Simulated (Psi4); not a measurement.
# B3LYP/def2-SVP run of C4H5N (pyrrole)

What is the energy change on altering one bond length of C4H5N (pyrrole) at B3LYP/def2-SVP? 

The calculation is run with Psi4 1.11.

**1. The molecule**

The species is C4H5N (10 atoms), meant as a singlet with charge 0. SMILES: `c1cc[nH]c1`. The coordinates come from a PBE0-D4/def2-TZVP relaxation.

Bond lengths: C1–C2 1.417 Å, C2–C3 1.371 Å, C3–N4 1.363 Å, C1–C5 1.371 Å, N4–C5 1.363 Å, C1–H6 1.079 Å, C2–H7 1.079 Å, C3–H8 1.078 Å, N4–H9 1.003 Å, C5–H10 1.078 Å. Some angles: C1–C2–C3 107.3°, C2–C1–C5 107.3°, C2–C3–N4 107.7°, C3–N4–C5 110.0°, C1–C5–N4 107.7°, C1–C2–H7 126.9°, C3–C2–H7 125.7°, C2–C1–H6 126.9°, C5–C1–H6 125.7°, C2–C3–H8 131.0°.

**2. Energy and forces at B3LYP/def2-SVP**

c4h5n.xyz

```xyz
10
C4H5N
C      0.384600     0.594100    -0.956400
C      0.750200    -0.724400    -0.589800
C      0.090300    -1.022300     0.574600
N     -0.655400     0.066100     0.918400
C     -0.486100     1.056300    -0.003400
H      0.721300     1.143400    -1.821400
H      1.421500    -1.381800    -1.119400
H      0.092400    -1.914300     1.179700
H     -1.241900     0.129000     1.729700
H     -0.993800     2.002600     0.090700
```

run_ase.py

```python
import numpy as np
from ase.calculators.psi4 import Psi4
from ase.io import read

a = read('c4h5n.xyz')
calc = Psi4(atoms=a, method='b3lyp', basis='def2-SVP', memory='1600MB', num_threads=1, charge=0, multiplicity=1, label='calc')
calc.psi4.set_options({'puream': True, 'e_convergence': 1e-09, 'd_convergence': 1e-08, 'scf_type': 'pk', 'dft_radial_points': 99, 'dft_spherical_points': 590})
a.calc = calc

forces = a.get_forces()
print(f'energy: {a.get_potential_energy():.6f} eV')
print('forces / eV A^-1')
print(np.round(forces, 5))
```

Started as:

```
$ python run_ase.py
```

calc.dat:

```text
[...]
  Running in c1 symmetry.
[...]
  Nuclear repulsion =  161.734864063550646
[...]
  Multiplicity = 1
[...]
  Nalpha       = 18
  Nbeta        = 18
[...]
    Number of basis functions: 95
[...]
   @RKS iter   1:  -209.66471657679242    2.06148e-01   8.23292e-03 DIIS/ADIIS
[...]
   @RKS iter  11:  -210.02070173915320   -1.02318e-12   6.59499e-09 DIIS
[...]
    Orbital Energies [Eh]
    ---------------------
    Doubly Occupied:
       1A    -14.368603     2A    -10.197316     3A    -10.197308
       4A    -10.160325     5A    -10.160058     6A     -0.968509
       7A     -0.762496     8A     -0.710704     9A     -0.584592
      10A     -0.559243    11A     -0.538403    12A     -0.427990
      13A     -0.421215    14A     -0.407492    15A     -0.385058
      16A     -0.372326    17A     -0.242708    18A     -0.211836
[...]
  @RKS Final Energy:  -210.02070173915320
   => Energetics <=
    Nuclear Repulsion Energy =            161.7348640635506456
    One-Electron Energy =                -602.4262072217262585
    Two-Electron Energy =                 255.3408035470308732
    DFT Exchange-Correlation Energy =     -24.6701621280084176
    Empirical Dispersion Energy =           0.0000000000000000
    VV10 Nonlocal Energy =                  0.0000000000000000
    Total Energy =                       -210.0207017391531963
[...]
 Multipole Moments:
 ------------------------------------------------------------------------------------
     Multipole            Electronic (a.u.)      Nuclear  (a.u.)        Total (a.u.)
 ------------------------------------------------------------------------------------
 L = 1.  Multiply by 2.5417464519 to convert [e a0] to [Debye]
 Dipole X            :         -0.4882599            0.0231038           -0.4651561
 Dipole Y            :          0.0523120           -0.0024162            0.0498958
 Dipole Z            :          0.6756892           -0.0323338            0.6433554
 Magnitude           :                                                    0.7954659
[...]
  -Total Gradient:
     Atom            X                  Y                   Z
    ------   -----------------  -----------------  -----------------
       1       -0.003141344829    -0.001205055469     0.005400043843
       2       -0.004016355930     0.001959548186     0.004505190137
       3        0.000643891381     0.003889454971    -0.003565457263
       4        0.002700158429    -0.000279983181    -0.003756357028
       5        0.002972638078    -0.004357728160    -0.001350474923
       6       -0.002351900853    -0.003579377399     0.005867141064
       7       -0.004548522704     0.004334996996     0.003663293674
       8       -0.000090738008     0.006131126804    -0.004051809987
       9        0.004472841218    -0.000486539483    -0.006185600389
      10        0.003359365705    -0.006406540988    -0.000525953210
[...]
```

The script printed:

```text
energy: -5714.954388 eV
forces / eV A^-1
[[ 0.16153  0.06197 -0.27768]
 [ 0.20653 -0.10076 -0.23167]
 [-0.03311 -0.2      0.18334]
 [-0.13885  0.0144   0.19316]
 [-0.15286  0.22408  0.06944]
 [ 0.12094  0.18406 -0.3017 ]
 [ 0.23389 -0.22291 -0.18837]
 [ 0.00467 -0.31528  0.20835]
 [-0.23     0.02502  0.31808]
 [-0.17275  0.32944  0.02705]]
```

Run time: 16 s. Hardware: 1 thread of AMD EPYC 9R45 (Zen 5), shared host; peak memory 0.85 GiB.

**3. The distorted shape, same level**

c4h5n.py

```python
import psi4

psi4.set_memory('1600 MB')
psi4.set_num_threads(1)
psi4.core.set_output_file('psi4.out', False)

m = psi4.geometry("""
C
C 1 1.41651
C 2 1.371145 1 107.32524
N 3 1.363408 2 107.69373 1 0.00446
C 4 1.363405 3 109.96059 2 -0.00479
H 1 2.3729 5 125.73118 4 179.99894
H 2 1.078561 3 125.74005 4 -179.99338
H 3 1.077875 4 121.34147 5 -179.99619
H 4 1.003068 5 125.02304 1 -179.99835
H 5 1.078006 4 121.33482 9 -0.00113
symmetry c1
no_reorient
no_com
""")

options = {'basis': 'def2-SVP', 'puream': True, 'e_convergence': 1e-09, 'd_convergence': 1e-08, 'scf_type': 'pk', 'dft_radial_points': 99, 'dft_spherical_points': 590}
psi4.set_options(options)

result = psi4.gradient('b3lyp')
print('gradient / Eh bohr^-1')
print(result.np.round(6))
```

Started as:

```
$ python c4h5n.py
```

psi4.out:

```text
[...]
  Running in c1 symmetry.
[...]
  Nuclear repulsion =  158.383355737247399
[...]
  Multiplicity = 1
[...]
  Nalpha       = 18
  Nbeta        = 18
[...]
    Number of basis functions: 95
[...]
   @RKS iter   1:  -209.18804423697219    4.47244e-01   9.63946e-03 DIIS/ADIIS
[...]
   @RKS iter  14:  -209.83150651160301   -1.42109e-12   1.60126e-09 DIIS
[...]
    Orbital Energies [Eh]
    ---------------------
    Doubly Occupied:
       1A    -14.384844     2A    -10.222465     3A    -10.216507
       4A    -10.214835     5A    -10.180800     6A     -0.986054
       7A     -0.777424     8A     -0.725207     9A     -0.592945
      10A     -0.556456    11A     -0.547461    12A     -0.436494
      13A     -0.427489    14A     -0.423310    15A     -0.394231
      16A     -0.266214    17A     -0.258483    18A     -0.227054
[...]
  @RKS Final Energy:  -209.83150651160301
   => Energetics <=
    Nuclear Repulsion Energy =            158.3833557372473990
    One-Electron Energy =                -595.1342255809829567
    Two-Electron Energy =                 251.4231552622193533
    DFT Exchange-Correlation Energy =     -24.5037919300867806
    Empirical Dispersion Energy =           0.0000000000000000
    VV10 Nonlocal Energy =                  0.0000000000000000
    Total Energy =                       -209.8315065116030098
[...]
 Multipole Moments:
 ------------------------------------------------------------------------------------
     Multipole            Electronic (a.u.)      Nuclear  (a.u.)        Total (a.u.)
 ------------------------------------------------------------------------------------
 L = 1.  Multiply by 2.5417464519 to convert [e a0] to [Debye]
 Dipole X            :         -0.0000259            0.0001442            0.0001183
 Dipole Y            :         -2.1780048            0.9367387           -1.2412661
 Dipole Z            :          1.0335647           -0.6746609            0.3589038
 Magnitude           :                                                    1.2921121
[...]
  -Total Gradient:
     Atom            X                  Y                   Z
    ------   -----------------  -----------------  -----------------
       1       -0.000000661676    -0.025177496298     0.013985167426
       2        0.000005433615    -0.027204763982     0.000404804053
       3       -0.000012250406     0.003603335031     0.001257321309
       4        0.000007356877     0.000042002643    -0.000742550811
       5       -0.000004520944    -0.003200553875     0.022779149286
       6       -0.000001528068     0.044476296866    -0.032987699116
       7        0.000002843251    -0.005263301370    -0.004966071301
       8        0.000001284667     0.001460488964    -0.007269179075
       9        0.000001085609     0.008460528153     0.001122010608
      10        0.000000956784     0.002805854936     0.006418217030
[...]
```

Standard output:

```text
gradient / Eh bohr^-1
[[-1.0000e-06 -2.5177e-02  1.3985e-02]
 [ 5.0000e-06 -2.7205e-02  4.0500e-04]
 [-1.2000e-05  3.6030e-03  1.2570e-03]
 [ 7.0000e-06  4.2000e-05 -7.4300e-04]
 [-5.0000e-06 -3.2010e-03  2.2779e-02]
 [-2.0000e-06  4.4476e-02 -3.2988e-02]
 [ 3.0000e-06 -5.2630e-03 -4.9660e-03]
 [ 1.0000e-06  1.4600e-03 -7.2690e-03]
 [ 1.0000e-06  8.4610e-03  1.1220e-03]
 [ 1.0000e-06  2.8060e-03  6.4180e-03]]
```

Run time: 20 s. Hardware: 1 thread of AMD EPYC 9R45 (Zen 5), shared host; peak memory 0.81 GiB.

**4. Results**

At B3LYP/def2-SVP:

| quantity | value |
| --- | --- |
| first shape: total energy | -210.02070 Eh |
| first shape: dipole moment | 2.02 D |
| first shape: HOMO energy | -5.76 eV |
| first shape: LUMO energy | 1.15 eV |
| first shape: HOMO–LUMO gap | 6.91 eV |
| first shape: largest force on an atom | 0.393 eV/Å |
| distorted shape: total energy | -209.83151 Eh |
| distorted shape: dipole moment | 3.28 D |
| distorted shape: HOMO energy | -6.18 eV |
| distorted shape: LUMO energy | -3.31 eV |
| distorted shape: HOMO–LUMO gap | 2.87 eV |
| distorted shape: largest force on an atom | 2.847 eV/Å |
| energy change with the C1–H6 bond stretched from 1.079 to 2.373 Å | 5.148 eV |

**Reading.** One bond (distorted shape) is far stretched, which a spin-restricted single reference describes badly; a broken-symmetry solution may lie lower. With the C1–H6 bond stretched from 1.079 to 2.373 Å the energy rises by 5.15 eV (497 kJ/mol). The first shape isn't relaxed at this level, so the change isn't measured from a minimum. A restricted reference can't describe the breaking bond well at this length. The largest force (first shape) is 0.39 eV/Å: the shape isn't a stationary point for this species at this level.
